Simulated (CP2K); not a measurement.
**PBE/TZV2P-MOLOPT-PBE-GTH (core potential) run of B2NH5 (SMILES BNB)**

Aim: the energy change on altering one bond length of B2NH5 at PBE/TZV2P-MOLOPT-PBE-GTH (core potential), from 2 runs. 

The calculation is run with CP2K 2026.2.

## Step 1: The molecule

B2NH5 has 8 atoms, charge 0, and is taken as a singlet. SMILES: `BNB`. The coordinates come from a PBE0-D4/def2-TZVP relaxation.

Bond lengths: B1–N2 1.417 Å, N2–B3 1.417 Å, B1–H4 1.194 Å, B1–H5 1.197 Å, N2–H6 1.011 Å, B3–H7 1.197 Å, B3–H8 1.194 Å. Angles: B1–N2–B3 125.8°, B1–N2–H6 117.1°, B3–N2–H6 117.1°, N2–B1–H4 118.5°, N2–B1–H5 119.5°, N2–B3–H7 119.4°, N2–B3–H8 118.5°, H4–B1–H5 122.0°, H7–B3–H8 122.0°.

## Step 2: The energy at PBE/TZV2P-MOLOPT-PBE-GTH (core potential)

File calc.inp:

```
&GLOBAL
  PROJECT_NAME calc
  RUN_TYPE ENERGY
  PRINT_LEVEL MEDIUM
&END GLOBAL

&FORCE_EVAL
  METHOD Quickstep
  &DFT
    BASIS_SET_FILE_NAME BASIS_MOLOPT_UZH
    POTENTIAL_FILE_NAME POTENTIAL_UZH
    CHARGE 0
    MULTIPLICITY 1
    # Quickstep
    &QS
      METHOD GPW
      EPS_DEFAULT 1.0E-10
    &END QS
    &MGRID
      CUTOFF 400
      REL_CUTOFF 50
      NGRIDS 4
    &END MGRID
    # isolated system
    &POISSON
      PERIODIC NONE
      POISSON_SOLVER MULTIPOLE
    &END POISSON
    # SCF settings
    &SCF
      SCF_GUESS ATOMIC
      EPS_SCF 1.0E-06
      MAX_SCF 40
      &OT ON
        MINIMIZER DIIS
        PRECONDITIONER FULL_SINGLE_INVERSE
      &END OT
      &OUTER_SCF
        EPS_SCF 1.0E-06
        MAX_SCF 10
      &END OUTER_SCF
    &END SCF
    # functional
    &XC
      &XC_FUNCTIONAL PBE
      &END XC_FUNCTIONAL
    &END XC
    # extra output
    &PRINT
      &MOMENTS
        PERIODIC F
        REFERENCE COM
        MAX_MOMENT 1
      &END MOMENTS
      &MO_CUBES
        NLUMO 1
        NHOMO -1
        WRITE_CUBE F
      &END MO_CUBES
      &HIRSHFELD OFF
      &END HIRSHFELD
    &END PRINT
  &END DFT
  &SUBSYS
    # vacuum box
    &CELL
      ABC [angstrom] 10.1 10.7 9.4
      PERIODIC NONE
    &END CELL
    &COORD
      B      4.130700     6.041350     3.923950
      N      5.218900     5.764150     4.788050
      B      5.654100     4.475550     5.184950
      H      3.509500     5.125050     3.477150
      H      3.861100     7.177650     3.663150
      H      5.729900     6.555950     5.153750
      H      6.590500     4.372250     5.922850
      H      5.068600     3.522350     4.768150
    &END COORD
    &KIND B
      BASIS_SET TZV2P-MOLOPT-PBE-GTH-q3
      POTENTIAL GTH-PBE-q3
    &END KIND
    &KIND N
      BASIS_SET TZV2P-MOLOPT-PBE-GTH-q5
      POTENTIAL GTH-PBE-q5
    &END KIND
    &KIND H
      BASIS_SET TZV2P-MOLOPT-PBE-GTH-q1
      POTENTIAL GTH-PBE-q1
    &END KIND
  &END SUBSYS
&END FORCE_EVAL
```

The run is started by

```bash
OMP_NUM_THREADS=1 cp2k.psmp -i calc.inp -o calc.out
```

Standard output:

```text
CP2K| version string:                                       CP2K version 2026.2
[...]
 GLOBAL| Method name                                                        CP2K
[...]
 GLOBAL| Run type                                                         ENERGY
[...]
 DFT| Spin restricted Kohn-Sham (RKS) calculation                            RKS
 DFT| Multiplicity                                                             1
[...]
 DFT| Charge                                                                   0
[...]
 FUNCTIONAL| PBE:
 QS| Method:                                                                 GPW
[...]
 QS| Density cutoff [a.u.]:                                                200.0
[...]
 QS| Relative density cutoff [a.u.]:                                        25.0
[...]
                             - Atoms:                                          8
[...]
                             - Spherical basis functions:                    157
[...]
 Number of electrons:                                                         16
[...]
     1 OT DIIS     0.80E-01    1.3     0.10806672       -16.4118621335 -1.64E+01
[...]
     3 OT DIIS     0.80E-01    1.4     0.00000023       -18.5895388115 -3.16E-10
  *** SCF run converged in     3 steps ***
[...]
  Overlap energy of the core charge distribution:               0.00000776505308
  Self energy of the core charge distribution:                -43.98783231402358
  Core Hamiltonian energy:                                     13.90569924117090
  Hartree energy:                                              17.93316163080291
  Exchange-correlation energy:                                 -6.44057513448911
  Total energy:                                               -18.58953881148580
[...]
                     Mulliken Population Analysis
 #  Atom  Element  Kind  Atomic population                           Net charge
       1     B        1          2.605726                              0.394274
       2     N        2          5.508801                             -0.508801
       3     B        1          2.605510                              0.394490
       4     H        3          1.056835                             -0.056835
       5     H        3          1.040175                             -0.040175
       6     H        3          1.085645                             -0.085645
       7     H        3          1.040139                             -0.040139
       8     H        3          1.057170                             -0.057170
 # Total charge                             16.000000                 -0.000000
[...]
  Dipole moment [Debye]
    X=  0.6414459E+00 Y=  0.9959778E+00 Z=  0.4608327E+00  Total=      1.2711379
[...]
 HOMO - LUMO gap [eV] :    5.464145
 ENERGY| Total FORCE_EVAL ( QS ) energy [hartree]            -18.589538811485802
[...]
```

It took 61 s on 1 thread of Arm Neoverse V1, shared host; peak memory 0.82 GiB.

## Step 3: The distorted shape at the same level

File qs.inp:

```
&GLOBAL
  PROJECT_NAME qs
  RUN_TYPE ENERGY
  PRINT_LEVEL MEDIUM
&END GLOBAL

&FORCE_EVAL
  METHOD Quickstep
  &DFT
    BASIS_SET_FILE_NAME BASIS_MOLOPT_UZH
    POTENTIAL_FILE_NAME POTENTIAL_UZH
    ! Quickstep
    &QS
      METHOD GPW
      EPS_DEFAULT 1.0E-10
    &END QS
    ! real-space grids
    &MGRID
      CUTOFF 400
      REL_CUTOFF 50
      NGRIDS 4
    &END MGRID
    &POISSON
      PERIODIC NONE
      POISSON_SOLVER MULTIPOLE
    &END POISSON
    ! SCF settings
    &SCF
      SCF_GUESS ATOMIC
      EPS_SCF 1.0E-06
      MAX_SCF 50
      &OT
        MINIMIZER DIIS
        PRECONDITIONER FULL_ALL
      &END OT
      &OUTER_SCF
        EPS_SCF 1.0E-06
        MAX_SCF 8
      &END OUTER_SCF
    &END SCF
    ! exchange and correlation
    &XC
      &XC_FUNCTIONAL PBE
      &END XC_FUNCTIONAL
    &END XC
    &PRINT
      &MOMENTS
        PERIODIC F
        REFERENCE COM
        MAX_MOMENT 1
      &END MOMENTS
      &MO_CUBES
        NLUMO 1
        NHOMO -1
        WRITE_CUBE F
      &END MO_CUBES
      &HIRSHFELD OFF
      &END HIRSHFELD
    &END PRINT
  &END DFT
  ! atoms, cell and kinds
  &SUBSYS
    ! vacuum box
    &CELL
      ABC 10.1 11 9.4
      PERIODIC NONE
    &END CELL
    &COORD
      B     -0.747319     0.314005    -0.615059
      N      0.340881     0.036805     0.249041
      B      0.776081    -1.251795     0.645941
      H     -1.368519    -0.602295    -1.061859
      H     -1.097800     1.791200    -0.954100
      H      0.851881     0.828605     0.614741
      H      1.712481    -1.355095     1.383841
      H      0.190581    -2.204995     0.229141
    &END COORD
    &TOPOLOGY
      &CENTER_COORDINATES
      &END CENTER_COORDINATES
    &END TOPOLOGY
    &KIND B
      BASIS_SET TZV2P-MOLOPT-PBE-GTH-q3
      POTENTIAL GTH-PBE-q3
    &END KIND
    &KIND N
      BASIS_SET TZV2P-MOLOPT-PBE-GTH-q5
      POTENTIAL GTH-PBE-q5
    &END KIND
    &KIND H
      BASIS_SET TZV2P-MOLOPT-PBE-GTH-q1
      POTENTIAL GTH-PBE-q1
    &END KIND
  &END SUBSYS
&END FORCE_EVAL
```

The run is started by

```bash
OMP_NUM_THREADS=1 cp2k.psmp -i qs.inp -o qs.out
```

Standard output, cut to the lines that bear on the results:

```text
CP2K| version string:                                       CP2K version 2026.2
[...]
 GLOBAL| Method name                                                        CP2K
[...]
 GLOBAL| Run type                                                         ENERGY
[...]
 DFT| Spin restricted Kohn-Sham (RKS) calculation                            RKS
 DFT| Multiplicity                                                             1
[...]
 DFT| Charge                                                                   0
[...]
 FUNCTIONAL| PBE:
 QS| Method:                                                                 GPW
[...]
 QS| Density cutoff [a.u.]:                                                200.0
[...]
 QS| Relative density cutoff [a.u.]:                                        25.0
[...]
                             - Atoms:                                          8
[...]
                             - Spherical basis functions:                    157
[...]
 Number of electrons:                                                         16
[...]
     1 OT DIIS     0.15E+00    1.3     0.13654861       -16.5250025374 -1.65E+01
[...]
    24 OT DIIS     0.15E+00    1.4     0.00000094       -18.5587257316 -9.85E-11
  *** SCF run converged in    24 steps ***
[...]
  Overlap energy of the core charge distribution:               0.00000624322511
  Self energy of the core charge distribution:                -43.98783231402358
  Core Hamiltonian energy:                                     13.70672524334998
  Hartree energy:                                              18.08415395756357
  Exchange-correlation energy:                                 -6.36177886172324
  Total energy:                                               -18.55872573160816
[...]
                     Mulliken Population Analysis
 #  Atom  Element  Kind  Atomic population                           Net charge
       1     B        1          2.662689                              0.337311
       2     N        2          5.499458                             -0.499458
       3     B        1          2.599063                              0.400937
       4     H        3          1.044935                             -0.044935
[...]
  Dipole moment [Debye]
    X=  0.8557592E+00 Y=  0.4105151E+00 Z=  0.6553127E+00  Total=      1.1533782
[...]
 HOMO - LUMO gap [eV] :    4.814332
 ENERGY| Total FORCE_EVAL ( QS ) energy [hartree]            -18.558725731608156
[...]
```

It took 36 s on 1 thread of Arm Neoverse V1, shared host; peak memory 0.83 GiB.

## Step 4: What came out

At PBE/TZV2P-MOLOPT-PBE-GTH (core potential):

```
                                                         quantity         value
                                        first shape: total energy  -18.58954 Eh
                                       first shape: dipole moment        1.27 D
                                         first shape: HOMO energy      -7.74 eV
                                         first shape: LUMO energy      -2.28 eV
                                       first shape: HOMO–LUMO gap       5.46 eV
                                    distorted shape: total energy  -18.55873 Eh
                                   distorted shape: dipole moment        1.15 D
                                     distorted shape: HOMO energy      -7.24 eV
                                     distorted shape: LUMO energy      -2.43 eV
                                   distorted shape: HOMO–LUMO gap       4.81 eV
energy change with the B1–H5 bond stretched from 1.197 to 1.556 Å      0.838 eV
```

What this shows: With the B1–H5 bond stretched from 1.197 to 1.556 Å the energy rises by 0.84 eV (80.9 kJ/mol). The first shape isn't relaxed at this level, so the change isn't measured from a minimum.
